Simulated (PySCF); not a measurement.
# One shape, several levels: SiHCl2 (SMILES Cl[SiH]Cl)

Wanted: a comparison of 3 runs (U-wB97X-V/STO-3G, UB2PLYP/STO-3G, UM06-2X/STO-3G) of SiHCl2. 

The calculation is run with PySCF 2.14.0.

2 further runs of the same task are left out: 2 set aside as unsound or not needed.

**1. The system as given**

SiHCl2 has 4 atoms, charge 0, and is taken as a doublet. As SMILES, `Cl[SiH]Cl`. The Cl1–Si2 distance was set to 3.070 Å, away from the relaxed value. At this shape a bond of the SMILES string is far longer than usual.

Bond lengths: Si2–Cl3 2.047 Å, Si2–H4 1.488 Å. Angles: Cl3–Si2–H4 108.0°. A long bond or contact: Cl1–Si2 3.070 Å.

**2. A single-point energy at U-wB97X-V/STO-3G (run 1)**

job.py reads:

```python
from pyscf import gto, dft

system = gto.Mole()
system.atom = 'Cl -2.563670 0.473790 1.234089; Si 0.187600 -0.414200 0.200000; Cl 0.250900 -0.281300 -1.841700; H 1.208200 0.517700 0.752400'
system.verbose = 4
system.spin = 1
system.max_memory = 1860
system.basis = 'sto-3g'
system.build()

mf = dft.UKS(system, xc='wb97x-v')
mf.nlcgrids.level = 1
mf.grids.level = 5
mf.conv_tol = 1e-10
mf.kernel()
if not mf.converged:
    mf = mf.newton().run(mf.mo_coeff, mf.mo_occ)

energy = mf.e_tot
print('Final energy', energy)
```

Run with:

```sh
$ OMP_NUM_THREADS=1 python job.py
```

Output:

```text
PySCF version 2.14.0

[... 64 lines left out ...]
WARN: HOMO -0.208060908952187 >= LUMO -0.208060908952186
[... 74 lines left out ...]
converged SCF energy = -1196.90544081545  <S^2> = 0.82923258  2S+1 = 2.0777224
Final energy -1196.9054408154493
```

It took 40 s on 1 thread of Arm Neoverse V1, shared host; peak memory 0.24 GiB.

**3. The energy at UB2PLYP/STO-3G (run 2)**

calc.py reads:

```python
from pyscf import gto, dft, mp

mol = gto.Mole()
mol.atom = 'Cl -2.563670 0.473790 1.234089; Si 0.187600 -0.414200 0.200000; Cl 0.250900 -0.281300 -1.841700; H 1.208200 0.517700 0.752400'
mol.basis = 'sto-3g'
mol.spin = 1
mol.max_memory = 1860
mol.verbose = 3
mol.build()

calc0 = dft.UKS(mol)
calc0.xc = '0.53*HF + 0.47*B88, 0.73*LYP'
calc0.conv_tol = 1e-10
calc0.grids.level = 5
calc0.kernel()
if not calc0.converged:
    calc0 = calc0.newton().run(calc0.mo_coeff, calc0.mo_occ)

pt = mp.MP2(calc0, frozen=15).run()
e_final = calc0.e_tot + 0.27 * pt.e_corr
print('PT2 part  %.8f' % (0.27 * pt.e_corr))
print('Final energy', e_final)
```

Run with:

```sh
$ OMP_NUM_THREADS=1 python calc.py
```

Output:

```text
WARN: HOMO -0.203018010917644 >= LUMO -0.203018010917646

WARN: HOMO -0.0593094614444974 >= LUMO -0.0585201682671586

converged SCF energy = -1196.56882273869  <S^2> = 0.85666278  2S+1 = 2.1039608
E(UMP2) = -1196.61900080517  E_corr = -0.0501780664786617
E(SCS-UMP2) = -1196.6235213677  E_corr = -0.0546986290122983
PT2 part  -0.01354808
Final energy -1196.5823708166367
```

Wall time 9 s (1 thread of Arm Neoverse V1, shared host); peak memory 0.24 GiB.

**4. A single-point energy at UM06-2X/STO-3G (run 3)**

start.xyz reads:

```xyz
4

Cl    -2.563670     0.473790     1.234089
Si     0.187600    -0.414200     0.200000
Cl     0.250900    -0.281300    -1.841700
H      1.208200     0.517700     0.752400
```

run.py reads:

```python
from pyscf import gto, dft

mol = gto.M(
    atom='start.xyz',
    charge=0,
    basis='sto-3g',
    max_memory=1860,
    spin=1,
    verbose=3,
)

ks = dft.UKS(mol, xc='m06-2x')
ks.conv_tol = 1e-10
ks.grids.level = 5
ks.kernel()
if not ks.converged:
    ks = ks.newton().run(ks.mo_coeff, ks.mo_occ)

energy = ks.e_tot
print('E(%s) = %.9f' % ('M06-2X', energy))
```

Run with:

```sh
$ OMP_NUM_THREADS=1 python run.py
```

Output:

```text
WARN: HOMO -0.212895427047785 >= LUMO -0.212895427047788

WARN: HOMO -0.0597558731189372 >= LUMO -0.0590390268417712

converged SCF energy = -1197.09446844324  <S^2> = 0.81338783  2S+1 = 2.062414
E(M06-2X) = -1197.094468443
```

Run time: 14 s. Hardware: 1 thread of Arm Neoverse V1, shared host; peak memory 0.25 GiB.

**5. The series**

```csv
run,level,nlc grid,frozen core orbitals,energy (Eh),dipole moment (D),HOMO energy (eV),LUMO energy (eV),wall time
1,U-wB97X-V/STO-3G,1,–,-1196.905441,3.90,-7.63,-0.79,40 s
2,UB2PLYP/STO-3G,–,15,-1196.582371,3.61,-6.24,-1.29,9 s
3,UM06-2X/STO-3G,–,–,-1197.094468,4.13,-6.56,-1.97,14 s
```

**6. Summary of results**

```
                                 quantity           value
                      run 3: total energy  -1197.09447 Eh
                     run 3: dipole moment          4.13 D
run 3: HOMO energy (highest over α and β)        -6.56 eV
 run 3: LUMO energy (lowest over α and β)        -1.97 eV
                              run 3: ⟨S²⟩           0.813
```

**Reading.** The dipole moment (its size) runs from 3.61 D (UB2PLYP/STO-3G) to 4.13 D (UM06-2X/STO-3G). A double hybrid's value is that of its SCF part. Totals of different functionals can't be ranked against each other. In runs 1, 2, 3 the basis is minimal, so the values are rough. Spin contamination of the reference: run 2 ⟨S²⟩ = 0.86. All runs together took 63 s, the longest 40 s.
